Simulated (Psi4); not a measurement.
# UBLYP/def2-TZVP run of BSiH4 (SMILES [BH][SiH3])

What is the vertical doublet–quartet gap of BSiH4 at UBLYP/def2-TZVP? 

The results are computed with Psi4 1.11.

1 further run of the same task is left out (set aside as unsound or not needed).

## 1. The molecule

The species is BSiH4 (6 atoms), meant as a doublet with charge 0. SMILES: `[BH][SiH3]`. The coordinates come from a GFN2-xTB relaxation.

Bond lengths: B1–Si2 1.908 Å, B1–H3 1.158 Å, Si2–H4 1.483 Å, Si2–H5 1.476 Å, Si2–H6 1.476 Å. Angles: B1–Si2–H4 119.8°, B1–Si2–H5 111.1°, B1–Si2–H6 111.7°, Si2–B1–H3 148.3°, H4–Si2–H5 103.5°, H4–Si2–H6 103.4°, H5–Si2–H6 106.3°.

## 2. Energy and forces at UBLYP/def2-TZVP

The input, input.dat:

```
memory 1600 MB

molecule geom {
  0 2
  B      0.938510    -0.830080     0.651420
  Si    -0.268720     0.378400    -0.198310
  H      1.206890    -1.921260     0.929580
  H     -1.511470    -0.138420    -0.820190
  H      0.392690     1.102720    -1.300860
  H     -0.757900     1.408630     0.738360
  symmetry c1
  no_reorient
  no_com
}

set {
  reference            uks
  puream               true
  e_convergence        1e-09
  d_convergence        1e-08
  scf_type             pk
  dft_radial_points    99
  dft_spherical_points 590
  maxiter              200
}

gradient("blyp/def2-TZVP")
print_variables()
```

Launch:

```sh
$ psi4 -n 1 input.dat output.dat
```

output.dat:

```text
Psi4 1.11 release

gradient() will perform analytic gradient computation.

   => Loading Basis Set <=

    Name: DEF2-TZVP
    Role: ORBITAL
    Keyword: BASIS

         ---------------------------------------------------------
                                   SCF
                              UKS Reference
                        1 Threads,   1525 MiB Core
         ---------------------------------------------------------

  ==> Geometry <==

    Molecular point group: c1
    Full point group: C1

    Geometry (in Angstrom), charge = 0, multiplicity = 2:

       Center              X                  Y                   Z               Mass
    ------------   -----------------  -----------------  -----------------  -----------------
         B            0.938510000000    -0.830080000000     0.651420000000    11.009305360000
         SI          -0.268720000000     0.378400000000    -0.198310000000    27.976926534650
         H            1.206890000000    -1.921260000000     0.929580000000     1.007825032230
         H           -1.511470000000    -0.138420000000    -0.820190000000     1.007825032230
         H            0.392690000000     1.102720000000    -1.300860000000     1.007825032230
         H           -0.757900000000     1.408630000000     0.738360000000     1.007825032230

  Running in c1 symmetry.

  Rotational constants: A =      2.80591  B =      0.40961  C =      0.40577 [cm^-1]
  Rotational constants: A =  84118.94575  B =  12279.72101  C =  12164.67252 [MHz]
  Nuclear repulsion =   43.128188468135619

  Charge       = 0
  Multiplicity = 2
  Electrons    = 23
  Nalpha       = 12
  Nbeta        = 11

  ==> Algorithm <==

  SCF Algorithm Type is PK.
  DIIS enabled.
  MOM disabled.
  Fractional occupation disabled.
  Guess Type is SAD.
  Energy threshold   = 1.00e-09
  Density threshold  = 1.00e-08
  Integral threshold = 1.00e-12

  ==> Primary Basis <==

  Basis Set: DEF2-TZVP
    Blend: DEF2-TZVP
    Number of shells: 40
    Number of basis functions: 92
    Number of Cartesian functions: 102
    Spherical Harmonics?: true
    Max angular momentum: 3

  ==> DFT Potential <==

   => LibXC <=

    Version 7.1.2

   => Composite Functional: BLYP <=

    BLYP GGA Exchange-Correlation Functional

    Deriv               =              1
    GGA                 =           TRUE
    Meta                =          FALSE

    Exchange Hybrid     =          FALSE
    MP2 Hybrid          =          FALSE

   => Exchange Functionals <=

    1.0000     XC_GGA_X_B88

   => Correlation Functionals <=

    1.0000     XC_GGA_C_LYP

   => LibXC Density Thresholds  <==

    XC_GGA_C_LYP:  1.00E-14
    XC_GGA_X_B88:  1.00E-15

   => Molecular Quadrature <=

    Radial Scheme          =       TREUTLER
    Pruning Scheme         =           NONE
    Nuclear Scheme         =       TREUTLER

    Blocking Scheme        =         OCTREE
    BS radius alpha        =              1
    Pruning alpha          =              1
    Radial Points          =             99
    Spherical Points       =            590
    Total Points           =         335844
    Total Blocks           =           2440
    Max Points             =            256
    Max Functions          =             92
    Weights Tolerance      =       1.00E-15

  ==> Integral Setup <==

  Using in-core PK algorithm.
   Calculation information:
      Number of atoms:                   6
      Number of AO shells:              40
      Number of primitives:             71
      Number of atomic orbitals:       102
      Number of basis functions:        92

      Integral cutoff                 1.00e-12
      Number of threads:                 1

  Performing in-core PK
  Using 18305562 doubles for integral storage.
  We computed 323621 shell quartets total.
  Whereas there are 336610 unique shell quartets.

  ==> DiskJK: Disk-Based J/K Matrices <==

    J tasked:                  Yes
    K tasked:                   No
    wK tasked:                  No
    Memory [MiB]:              546
    Schwarz Cutoff:          1E-12

  Cached 50.0% of DFT collocation blocks in 0.383 [GiB].

  Minimum eigenvalue in the overlap matrix is 1.0968643888E-03.
  Reciprocal condition number of the overlap matrix is 1.9546009529E-04.
    Using symmetric orthogonalization.

  ==> Pre-Iterations <==

  SCF Guess: Superposition of Atomic Densities via on-the-fly atomic UHF (no occupation information).

   -------------------------
    Irrep   Nso     Nmo
   -------------------------
     A         92      92
   -------------------------
    Total      92      92
   -------------------------

  ==> Iterations <==

                        Total Energy        Delta E     RMS |[F,P]|

   @UKS iter SAD:  -316.14885149890898   -3.16149e+02   0.00000e+00
   @UKS iter   1:  -316.47793063392692   -3.29079e-01   5.26914e-03 ADIIS/DIIS
   @UKS iter   2:  -316.49456533988780   -1.66347e-02   4.80118e-03 ADIIS/DIIS
   @UKS iter   3:  -316.61066412307196   -1.16099e-01   7.64704e-04 ADIIS/DIIS
   @UKS iter   4:  -316.61475700704835   -4.09288e-03   2.44017e-04 ADIIS/DIIS
   @UKS iter   5:  -316.61516849742713   -4.11490e-04   7.11614e-05 DIIS
   @UKS iter   6:  -316.61519952493893   -3.10275e-05   9.14908e-06 DIIS
   @UKS iter   7:  -316.61520003032172   -5.05383e-07   2.03426e-06 DIIS
   @UKS iter   8:  -316.61520005770171   -2.73800e-08   8.52519e-07 DIIS
   @UKS iter   9:  -316.61520006343039   -5.72868e-09   2.07498e-07 DIIS
   @UKS iter  10:  -316.61520006387093   -4.40536e-10   6.73671e-08 DIIS
   @UKS iter  11:  -316.61520006394153   -7.05995e-11   4.43974e-08 DIIS
   @UKS iter  12:  -316.61520006397836   -3.68345e-11   1.61436e-08 DIIS
   @UKS iter  13:  -316.61520006399007   -1.17097e-11   6.91861e-09 DIIS
  Energy and wave function converged.

  ==> Post-Iterations <==

   Electrons on quadrature grid:
      Nalpha   =   12.0000000084 ; deviation = 8.371e-09
      Nbeta    =   11.0000000082 ; deviation = 8.229e-09
      Ntotal   =   23.0000000166 ; deviation = 1.660e-08

   @Spin Contamination Metric:   2.693294846E-03
   @S^2 Expected:                7.500000000E-01
   @S^2 Observed:                7.526932948E-01
   @S   Expected:                5.000000000E-01
   @S   Observed:                5.000000000E-01

    Orbital Energies [Eh]
    ---------------------

    Alpha Occupied:

       1A    -65.447041     2A     -6.571850     3A     -5.038784
       4A     -3.456171     5A     -3.455858     6A     -3.454953
       7A     -0.506855     8A     -0.423374     9A     -0.313625
      10A     -0.312395    11A     -0.298765    12A     -0.167433

    Alpha Virtual:

      13A     -0.136205    14A      0.016370    15A      0.026959
      16A      0.039507    17A      0.040135    18A      0.068236
      19A      0.108679    20A      0.116463    21A      0.122756
      22A      0.158224    23A      0.163128    24A      0.166856
      25A      0.190124    26A      0.204889    27A      0.263611
      28A      0.293973    29A      0.295304    30A      0.352260
      31A      0.354756    32A      0.383482    33A      0.413926
      34A      0.462352    35A      0.507891    36A      0.535232
      37A      0.588305    38A      0.589038    39A      0.604206
      40A      0.708557    41A      0.768183    42A      0.835582
      43A      0.855001    44A      0.858680    45A      0.906837
      46A      0.925659    47A      0.963338    48A      0.969636
      49A      0.973409    50A      1.010650    51A      1.012688
      52A      1.057345    53A      1.120269    54A      1.247087
      55A      1.250472    56A      1.312461    57A      1.358615
      58A      1.403092    59A      1.547824    60A      1.566714
      61A      1.630215    62A      1.634154    63A      1.678973
      64A      1.689576    65A      1.706526    66A      1.739003
      67A      1.816160    68A      1.822282    69A      1.863913
      70A      1.878245    71A      1.915827    72A      1.960505
      73A      1.971678    74A      2.001648    75A      2.081831
      76A      2.165822    77A      2.181578    78A      2.295745
      79A      2.297270    80A      2.379710    81A      2.537643
      82A      2.603595    83A      2.685669    84A      2.727700
      85A      2.745235    86A      2.889669    87A      3.208571
      88A      6.027863    89A      6.029590    90A      6.275984
      91A     10.897871    92A     13.669923

    Beta Occupied:

       1A    -65.447071     2A     -6.563746     3A     -5.038749
       4A     -3.456163     5A     -3.455799     6A     -3.454971
       7A     -0.499074     8A     -0.410108     9A     -0.311928
      10A     -0.304971    11A     -0.293332

    Beta Virtual:

      12A     -0.124611    13A     -0.105191    14A      0.019349
      15A      0.031757    16A      0.042660    17A      0.047473
      18A      0.070488    19A      0.118496    20A      0.121760
      21A      0.133480    22A      0.164558    23A      0.169396
      24A      0.175364    25A      0.199621    26A      0.205803
      27A      0.273736    28A      0.297759    29A      0.297993
      30A      0.361170    31A      0.380059    32A      0.386660
      33A      0.424069    34A      0.469292    35A      0.526929
      36A      0.542545    37A      0.595004    38A      0.600472
      39A      0.612635    40A      0.724983    41A      0.784454
      42A      0.857752    43A      0.864663    44A      0.876941
      45A      0.908161    46A      0.938868    47A      0.967850
      48A      0.972303    49A      0.979044    50A      1.015916
      51A      1.016313    52A      1.062126    53A      1.128926
      54A      1.248381    55A      1.259895    56A      1.314111
      57A      1.367108    58A      1.414288    59A      1.559613
      60A      1.579640    61A      1.659070    62A      1.669848
      63A      1.700014    64A      1.732395    65A      1.747449
      66A      1.774932    67A      1.823864    68A      1.850429
      69A      1.886530    70A      1.895020    71A      1.918662
      72A      1.969171    73A      1.980641    74A      2.035226
      75A      2.099778    76A      2.188627    77A      2.192108
      78A      2.298171    79A      2.303723    80A      2.391041
      81A      2.546401    82A      2.615060    83A      2.706418
      84A      2.738465    85A      2.745956    86A      2.897761
      87A      3.223913    88A      6.028092    89A      6.030077
      90A      6.277203    91A     10.898854    92A     13.682664

    Final Occupation by Irrep:
              A
    DOCC [    11 ]
    SOCC [     1 ]
    NA   [    12 ]
    NB   [    11 ]

  @UKS Final Energy:  -316.61520006399007

   => Energetics <=

    Nuclear Repulsion Energy =             43.1281884681356189
    One-Electron Energy =                -521.9283697252712955
    Two-Electron Energy =                 188.5818168735054883
    DFT Exchange-Correlation Energy =     -26.3968356803598354
    Empirical Dispersion Energy =           0.0000000000000000
    VV10 Nonlocal Energy =                  0.0000000000000000
    Total Energy =                       -316.6152000639900734

  UHF NO Occupations:
  HONO-2 :   10  A 1.9998424
  HONO-1 :   11  A 1.9990111
  HONO-0 :   12  A 1.0000000
  LUNO+0 :   13  A 0.0009889
  LUNO+1 :   14  A 0.0001576
  LUNO+2 :   15  A 0.0001289
  LUNO+3 :   16  A 0.0000680

Computation Completed

Properties will be evaluated at   0.000000,   0.000000,   0.000000 [a0]

Properties computed using the SCF density matrix

 Multipole Moments:

 ------------------------------------------------------------------------------------
     Multipole            Electronic (a.u.)      Nuclear  (a.u.)        Total (a.u.)
 ------------------------------------------------------------------------------------

 L = 1.  Multiply by 2.5417464519 to convert [e a0] to [Debye]
 Dipole X            :         -0.4646416            0.4926138            0.0279722
 Dipole Y            :         -3.2264741            3.0214264           -0.2050477
 Dipole Z            :         -0.0116836            0.0522509            0.0405673
 Magnitude           :                                                    0.2108855

 ------------------------------------------------------------------------------------

	total time  =         13 seconds =       0.22 minutes

         ------------------------------------------------------------
                                   SCF GRAD
         ------------------------------------------------------------

  ==> Geometry <==

    Molecular point group: c1
    Full point group: C1

    Geometry (in Angstrom), charge = 0, multiplicity = 2:

       Center              X                  Y                   Z               Mass
    ------------   -----------------  -----------------  -----------------  -----------------
         B            0.938510000000    -0.830080000000     0.651420000000    11.009305360000
         SI          -0.268720000000     0.378400000000    -0.198310000000    27.976926534650
         H            1.206890000000    -1.921260000000     0.929580000000     1.007825032230
         H           -1.511470000000    -0.138420000000    -0.820190000000     1.007825032230
         H            0.392690000000     1.102720000000    -1.300860000000     1.007825032230
         H           -0.757900000000     1.408630000000     0.738360000000     1.007825032230

  Nuclear repulsion =   43.128188468135619

  ==> Basis Set <==

  Basis Set: DEF2-TZVP
    Blend: DEF2-TZVP
    Number of shells: 40
    Number of basis functions: 92
    Number of Cartesian functions: 102
    Spherical Harmonics?: true
    Max angular momentum: 3

  ==> DirectJKGrad: Integral-Direct SCF Gradients <==

    Gradient:                    1
    J tasked:                  Yes
    K tasked:                   No
    wK tasked:                  No
    Integrals threads:           1
    Schwarz Cutoff:          1E-12

  ==> DFT Potential <==

   => LibXC <=

    Version 7.1.2

   => Composite Functional: BLYP <=

    BLYP GGA Exchange-Correlation Functional

    Deriv               =              1
    GGA                 =           TRUE
    Meta                =          FALSE

    Exchange Hybrid     =          FALSE
    MP2 Hybrid          =          FALSE

   => Exchange Functionals <=

    1.0000     XC_GGA_X_B88

   => Correlation Functionals <=

    1.0000     XC_GGA_C_LYP

   => LibXC Density Thresholds  <==

    XC_GGA_C_LYP:  1.00E-14
    XC_GGA_X_B88:  1.00E-15

   => Molecular Quadrature <=

    Radial Scheme          =       TREUTLER
    Pruning Scheme         =           NONE
    Nuclear Scheme         =       TREUTLER

    Blocking Scheme        =         OCTREE
    BS radius alpha        =              1
    Pruning alpha          =              1
    Radial Points          =             99
    Spherical Points       =            590
    Total Points           =         335844
    Total Blocks           =           2440
    Max Points             =            256
    Max Functions          =             92
    Weights Tolerance      =       1.00E-15

  -Total Gradient:
     Atom            X                  Y                   Z
    ------   -----------------  -----------------  -----------------
       1       -0.009193109533    -0.002114544952    -0.005025589658
       2        0.017097290239    -0.011369578109     0.010748474162
       3       -0.003894346477     0.013825149496    -0.003826188183
       4        0.004671973942     0.005852429319     0.001828211291
       5       -0.007591015352    -0.002238120791     0.003825361500
       6       -0.001090558143    -0.003955203006    -0.007550267185

	total time  =          3 seconds =       0.05 minutes

  Variable Map:
  ----------------------------------------------------------------------------
  "CURRENT ENERGY"              =>    -316.615200063990
  "CURRENT REFERENCE ENERGY"    =>    -316.615200063990
  "DD SOLVATION ENERGY"         =>       0.000000000000
  "DFT FUNCTIONAL TOTAL ENERGY" =>    -316.615200063990
  "DFT TOTAL ENERGY"            =>    -316.615200063990
  "DFT VV10 ENERGY"             =>       0.000000000000
  "DFT XC ENERGY"               =>     -26.396835680360
  "GRID ELECTRONS ALPHA"        =>      12.000000008371
  "GRID ELECTRONS BETA"         =>      11.000000008229
  "GRID ELECTRONS TOTAL"        =>      23.000000016599
  "NUCLEAR REPULSION ENERGY"    =>      43.128188468136
  "ONE-ELECTRON ENERGY"         =>    -521.928369725271
  "PCM POLARIZATION ENERGY"     =>       0.000000000000
  "PE ENERGY"                   =>       0.000000000000
  "SCF ITERATION ENERGY"        =>    -316.615200063990
  "SCF ITERATIONS"              =>      13.000000000000
  "SCF TOTAL ENERGY"            =>    -316.615200063990
  "TWO-ELECTRON ENERGY"         =>     188.581816873505
  "XC GRID RADIAL POINTS"       =>      99.000000000000
  "XC GRID SPHERICAL POINTS"    =>     590.000000000000
  "XC GRID TOTAL POINTS"        =>  335844.000000000000

  Array Variable Map:
  ----------------------------------------------------------------------------
  "CURRENT DIPOLE"              =>       0.027972216267 ... 0.040567301440 1 by 3
  "CURRENT GRADIENT"            =>      -0.009193109533 ... -0.007550267185 6 by 3
  "DFT TOTAL GRADIENT"          =>      -0.009193109533 ... -0.007550267185 6 by 3
  "SCF DIPOLE"                  =>       0.027972216267 ... 0.040567301440 1 by 3
  "SCF TOTAL ENERGIES"          =>    -316.148851498909 ... -316.615200063990 1 by 14
  "SCF TOTAL GRADIENT"          =>      -0.009193109533 ... -0.007550267185 6 by 3

    Psi4 run time: 0:00:16.69
```

Wall time 17 s (1 thread of AMD EPYC 9R45 (Zen 5), shared host); peak memory 0.77 GiB.

(Continued in part 2 of 2.)
